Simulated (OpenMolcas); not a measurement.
**A workflow on C2HF (fluoroacetylene)**

We compute a single-point energy (HF/ANO-RCC-VDZ), then the excited states (CIS(16,26)/ANO-RCC-VDZ) of C2HF (fluoroacetylene). 

The calculation is run with OpenMolcas 26.06.

## 1. Starting point

C2HF has 4 atoms, charge 0, and is taken as a singlet. As SMILES, `C#CF`. Geometry: relaxed at PBE0-D4/def2-TZVP.

Bond lengths: C1–C2 1.192 Å, C2–F3 1.270 Å, C1–H4 1.063 Å. Angles: C1–C2–F3 180.0°, C2–C1–H4 180.0°.

## 2. A single-point energy at HF/ANO-RCC-VDZ (DKH2) (run 1)

Contents of input.xyz:

```xyz
4

C     -0.361030     0.453110    -0.290220
C      0.303270    -0.380840     0.243810
F      1.010600    -1.269010     0.812300
H     -0.952830     1.196740    -0.765890
```

Contents of step1.input:

```
&GATEWAY
 Coord=input.xyz
 Basis=ANO-RCC-VDZ
 Group=NoSym

&SEWARD

&SCF
 PrOrbitals=0
```

Launch:

```
$ export MOLCAS_MEM=1860
$ pymolcas step1.input > step1.log
```

Standard output:

```text
--- Start Module: gateway ---
[...]
--- Stop Module: gateway /rc=_RC_ALL_IS_WELL_ ---
--- Start Module: seward ---
[...]
      Basis functions           29
--- Stop Module: seward /rc=_RC_ALL_IS_WELL_ ---
--- Start Module: scf ---
[...]
       Convergence after  11 Iterations
[...]
::    Total SCF energy                               -175.7525785720
[...]
      Total spin, S                                     0.0000000000
[...]
      Total electronic charge=   22.000000
      Total            charge=   -0.000000
[...]
      Dipole Moment (debye):
      Origin of the operator (angstrom)=    0.3987   -0.5007    0.3205
                   X= -8.5375E-01               Y=  1.0727E+00               Z= -6.8619E-01           Total=  1.5331E+00
      Quadrupole Moment (debye*angstrom):
[...]
--- Stop Module: scf /rc=_RC_ALL_IS_WELL_ ---
[...]
```

Run time: 1.9 s. Hardware: 1 thread of Arm Neoverse V2, shared host; peak memory 0.41 GiB.

## 3. The vertical excitations at CIS(16,26)/ANO-RCC-VDZ (DKH2) (run 2)

input.xyz is that of step 2.

Contents of step2.input:

```
&GATEWAY
 COORD=input.xyz
 BASIS=ANO-RCC-VDZ
 GROUP=NoSym

&SEWARD

&RASSCF
 FILEORB=$CurrDir/step1.ScfOrb
 SPIN=1
 NACTEL=16 1 1
 INACTIVE=3
 RAS1=8
 RAS2=0
 RAS3=18
 CIROOT=8 8 1
 ORBLISTING=Nothing
 CIONLY

&RASSI
 NROFJOBIPHS=1 all
```

Launch:

```
$ export MOLCAS_MEM=1860
$ pymolcas step2.input > step2.log
```

Standard output:

```text
--- Start Module: gateway ---
[...]
      Basis functions           29
[...]
      Number of active orbitals                 26
[...]
      Spin quantum number                      0.0
[...]
      Active orbitals                           26
[...]
      Number of CSFs                           145
[...]
      Number of root(s) required                 8
[...]
      Natural orbitals and occupation numbers for root  1
      sym 1:   2.000000   2.000000   2.000000   2.000000   2.000000   2.000000   2.000000   2.000000  -0.000000  -0.000000
              -0.000000  -0.000000   0.000000  -0.000000  -0.000000  -0.000000  -0.000000   0.000000  -0.000000   0.000000
               0.000000   0.000000  -0.000000   0.000000  -0.000000   0.000000
      Natural orbitals and occupation numbers for root  2
      sym 1:   2.000000   2.000000   2.000000   1.999703   1.999703   2.000000   1.500295   1.500298  -0.000000   0.499705
               0.499702   0.000000  -0.000000  -0.000000   0.000000   0.000000  -0.000000   0.000297   0.000297  -0.000000
               0.000000   0.000000  -0.000000  -0.000000  -0.000000  -0.000000
[...]
      Natural orbitals and occupation numbers for root  5
      sym 1:   1.999996   1.999999   1.999512   2.000000   1.994337   1.999814   1.006343   2.000000   0.993657   0.000000
               0.000488   0.005663   0.000000   0.000000   0.000186   0.000000  -0.000000   0.000000   0.000004   0.000000
               0.000000   0.000001  -0.000000  -0.000000  -0.000000   0.000000
      Natural orbitals and occupation numbers for root  6
      sym 1:   1.999996   1.999999   1.999512   1.994337   2.000000   1.999814   2.000000   1.006342   0.993658   0.000488
               0.000000   0.005663  -0.000000  -0.000000  -0.000000   0.000186  -0.000000   0.000004  -0.000000  -0.000000
               0.000001   0.000000  -0.000000   0.000000  -0.000000   0.000000
      Natural orbitals and occupation numbers for root  7
      sym 1:   1.999996   1.999865   1.998552   1.987082   2.000000   1.999999   2.000000   1.014506   0.012918   0.001448
               0.000000   0.985494   0.000000  -0.000000   0.000000   0.000135   0.000000   0.000001  -0.000000  -0.000000
               0.000004  -0.000000  -0.000000  -0.000000   0.000000  -0.000000
      Natural orbitals and occupation numbers for root  8
      sym 1:   1.999996   1.999865   1.998552   2.000000   1.987082   1.999999   1.014506   2.000000   0.012918   0.000000
               0.001448   0.985494   0.000000  -0.000000   0.000135   0.000000   0.000000  -0.000000   0.000001  -0.000000
              -0.000000   0.000004   0.000000  -0.000000  -0.000000   0.000000
[...]
::    RASSCF root number  1 Total energy:   -175.75257857
::    RASSCF root number  2 Total energy:   -175.48532866
[...]
::    RASSI State    5     Total energy:    -175.43159651628196
::    RASSI State    6     Total energy:    -175.43159651425526
::    RASSI State    7     Total energy:    -175.36613236272743
::    RASSI State    8     Total energy:    -175.36613235442834
[...]
```

Wall time 62 s (1 thread of Arm Neoverse V2, shared host); peak memory 0.41 GiB.

The roots found:

```tsv
excited state	energy (eV)	strength
1	7.272	0.0000
2	7.738	0.0000
3	7.738	0.0000
4	8.734	0.0604
5	8.734	0.0604
6	10.516	0.0052
7	10.516	0.0052
```

## 4. Summary of results

| quantity | value |
| --- | --- |
| run 1, HF/ANO-RCC-VDZ: total energy | -175.75258 Eh |
| run 1, HF/ANO-RCC-VDZ: dipole moment | 1.53 D |
| run 1, HF/ANO-RCC-VDZ: HOMO energy | -11.75 eV |
| run 1, HF/ANO-RCC-VDZ: LUMO energy | 2.70 eV |
| run 1, HF/ANO-RCC-VDZ: HOMO–LUMO gap | 14.46 eV |
| run 2, CIS(16,26)/ANO-RCC-VDZ: ground-state or mean-field energy | -175.75258 Eh |
| run 2, CIS(16,26)/ANO-RCC-VDZ: dipole moment (CI density) | 1.53 D |
| run 2, CIS(16,26)/ANO-RCC-VDZ: lowest excitation energy within this active space | 7.27 eV |

**Reading.** Mulliken charges (run 1, HF/ANO-RCC-VDZ) run from -0.28 on F3 to +0.30 on C2; they depend strongly on the basis. The brightest of the 7 transitions from the ground state lies at 8.73 eV (142 nm, f = 0.121, degenerate roots summed); the lowest, at 7.27 eV, has f = 0.000. The basis has no diffuse functions, so Rydberg states are missing or pushed up, and the true lowest state may lie lower. Mulliken charges (run 2, CIS(16,26)/ANO-RCC-VDZ) run from -0.28 on F3 to +0.30 on C2; they depend strongly on the basis.
